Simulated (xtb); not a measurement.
xtb input:

```bash
xtb mol.xyz --gfn 2 --ohess tight --chrg 1 --uhf 1
```
mol.xyz:
```
2

P     -0.03202731    -0.03430321     0.98102514
P     -0.00308934    -0.01805882    -0.96488273
```

### Question
What final total energy does it print?

### Answer
-4.50724 Eh (GFN2-xTB).
